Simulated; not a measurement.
Program: an electronic-structure code.

Input:

```yaml
crystal:
  periodic: [false, false, false]
  atoms:
    - { symbol: Si, position_ang: [-0.507121, -1.069353, 0.736687] }
    - { symbol: S, position_ang: [1.571971, -0.604694, 1.04514] }
    - { symbol: H, position_ang: [-0.577213, -1.65654, -0.629163] }
    - { symbol: H, position_ang: [-0.98817, -2.069334, 1.735209] }
    - { symbol: H, position_ang: [-1.370977, 0.143331, 0.833113] }
    - { symbol: H, position_ang: [0.90233, 1.239944, -0.969017] }
    - { symbol: "N", position_ang: [0.223366, 1.543296, -1.66722] }
    - { symbol: H, position_ang: [1.387851, -0.050872, 2.263325] }
    - { symbol: H, position_ang: [-0.029783, 0.710794, -2.19758] }
    - { symbol: H, position_ang: [-0.612153, 1.813526, -1.150493] }
magnetization:
  spin_polarized: true
basis:
  gaussian: { orbitals: def2-SVP }
hamiltonian:
  xc: pbe0
neb:
  order_check: false
  images: 0
  f_tol: 0.03
  max_iterations: 6
  final_atoms:
    - { symbol: Si, position_ang: [-1.29649765, -0.76837847, -0.13726605] }
    - { symbol: S, position_ang: [2.63338979, 1.19324841, 1.05272037] }
    - { symbol: H, position_ang: [-2.46489417, -1.17748171, -0.9843181] }
    - { symbol: H, position_ang: [-0.56194853, -2.00566298, 0.25868149] }
    - { symbol: H, position_ang: [-1.82616849, -0.06088406, 1.06487982] }
    - { symbol: H, position_ang: [1.53681726, 0.81818419, 0.3318067] }
    - { symbol: "N", position_ang: [-0.15112087, 0.30392283, -0.90820386] }
    - { symbol: H, position_ang: [2.22636384, 0.50600133, 2.13985558] }
    - { symbol: H, position_ang: [0.3694424, -0.05755561, -1.7032564] }
    - { symbol: H, position_ang: [-0.46528258, 1.24870406, -1.11489856] }
  initial_path:
    images:
      - { positions_ang: [[-0.507121, -1.069353, 0.736687], [1.571971, -0.604694, 1.04514], [-0.577213, -1.65654, -0.629163], [-0.98817, -2.069334, 1.735209], [-1.370977, 0.143331, 0.833113], [0.90233, 1.239944, -0.969017], [0.223366, 1.543296, -1.66722], [1.387851, -0.050872, 2.263325], [-0.029783, 0.710794, -2.19758], [-0.612153, 1.813526, -1.150493]] }
      - { positions_ang: [[-0.55537108, -0.99933621, 0.62255584], [1.60627443, -0.54566136, 1.00913416], [-0.61084024, -1.64158673, -0.70513151], [-0.93410851, -2.01213391, 1.63371291], [-1.41001191, 0.16938328, 0.84861556], [0.9532044, 1.10014281, -0.83239121], [0.14549457, 1.35415878, -1.50318772], [1.38897381, 0.09432089, 2.15308183], [-0.01679797, 0.68916113, -2.14879173], [-0.5667165, 1.79164932, -1.07759714]] }
      - { positions_ang: [[-0.60362116, -0.92931942, 0.50842469], [1.64057786, -0.48662872, 0.97312832], [-0.64446748, -1.62663346, -0.78110001], [-0.88004703, -1.95493381, 1.53221682], [-1.44904682, 0.19543556, 0.86411813], [1.0040788, 0.96034163, -0.69576543], [0.06762314, 1.16502155, -1.33915544], [1.39009663, 0.23951378, 2.04283866], [-0.00381295, 0.66752826, -2.10000346], [-0.52128001, 1.76977263, -1.00470128]] }
      - { positions_ang: [[-0.65187124, -0.85930263, 0.39429353], [1.6748813, -0.42759608, 0.93712247], [-0.67809471, -1.61168019, -0.85706852], [-0.82598554, -1.89773372, 1.43072073], [-1.48808173, 0.22148783, 0.87962069], [1.0549532, 0.82054044, -0.55913964], [-0.01024828, 0.97588433, -1.17512315], [1.39121944, 0.38470667, 1.93259549], [0.00917208, 0.64589539, -2.05121519], [-0.47584351, 1.74789595, -0.93180541]] }
      - { positions_ang: [[-0.70012132, -0.78928584, 0.28016238], [1.70918473, -0.36856344, 0.90111663], [-0.71172195, -1.59672692, -0.93303703], [-0.77192406, -1.84053363, 1.32922464], [-1.52711664, 0.24754011, 0.89512326], [1.1058276, 0.68073926, -0.42251386], [-0.08811971, 0.78674711, -1.01109087], [1.39234226, 0.52989956, 1.82235231], [0.02215711, 0.62426252, -2.00242692], [-0.43040701, 1.72601927, -0.85890955]] }
      - { positions_ang: [[-0.8492154, -0.784059, 0.17580527], [1.94023599, 0.02188952, 0.93901757], [-1.15001501, -1.49191562, -0.94585729], [-0.71943018, -1.88181596, 1.06158885], [-1.6018796, 0.17043407, 0.9375624], [1.21357502, 0.71510049, -0.23393372], [-0.10387, 0.66604104, -0.98536912], [1.60084765, 0.52392501, 1.90172813], [0.10897843, 0.45380799, -1.92763429], [-0.4391259, 1.60669046, -0.9229068]] }
      - { positions_ang: [[-0.99830948, -0.77883215, 0.07144816], [2.17128726, 0.41234249, 0.9769185], [-1.58830806, -1.38710431, -0.95867756], [-0.66693629, -1.9230983, 0.79395307], [-1.67664256, 0.09332803, 0.98000154], [1.32132243, 0.74946172, -0.04535358], [-0.11962029, 0.54533497, -0.95964736], [1.80935305, 0.51795045, 1.98110395], [0.19579976, 0.28335346, -1.85284166], [-0.4478448, 1.48736166, -0.98690405]] }
      - { positions_ang: [[-1.14740357, -0.77360531, -0.03290894], [2.40233853, 0.80279545, 1.01481944], [-2.02660112, -1.28229301, -0.97149783], [-0.61444241, -1.96438064, 0.52631728], [-1.75140553, 0.01622198, 1.02244068], [1.42906984, 0.78382296, 0.14322656], [-0.13537058, 0.4246289, -0.93392561], [2.01785844, 0.51197589, 2.06047976], [0.28262108, 0.11289893, -1.77804903], [-0.45656369, 1.36803286, -1.05090131]] }
      - { positions_ang: [[-1.29649765, -0.76837847, -0.13726605], [2.63338979, 1.19324841, 1.05272037], [-2.46489417, -1.17748171, -0.9843181], [-0.56194853, -2.00566298, 0.25868149], [-1.82616849, -0.06088406, 1.06487982], [1.53681726, 0.81818419, 0.3318067], [-0.15112087, 0.30392283, -0.90820386], [2.22636384, 0.50600133, 2.13985558], [0.3694424, -0.05755561, -1.7032564], [-0.46528258, 1.24870406, -1.11489856]] }
```

Command:

```bash
$ dft run input.yaml --threads 2 --pin off --max-ram 3072MiB --backend cpu --events-out ev --progress --plain --runs-dir out
```

Task: What does the program answer?

Result: The input was rejected before any iteration.

```
Error: 2 input errors — fix all and re-run
  1. invalid value for `neb.images`: must be ≥ 1; got 0
  2. invalid value for `neb.initial_path`: its number of entries is 9 where neb.images is 0 — a listed band holds both endpoints and every movable image in path order, neb.images + 2 = 2 entries, and is never re-spaced: set neb.images to 7, or list 2 entries
```

The PBE0/def2-SVP path search behind this (10 atoms in its input) lasted 0.03 s of wall time on 2 threads of Intel Xeon Platinum 8488C (Sapphire Rapids). The host was shared, so the time is rough. The program was a development build.
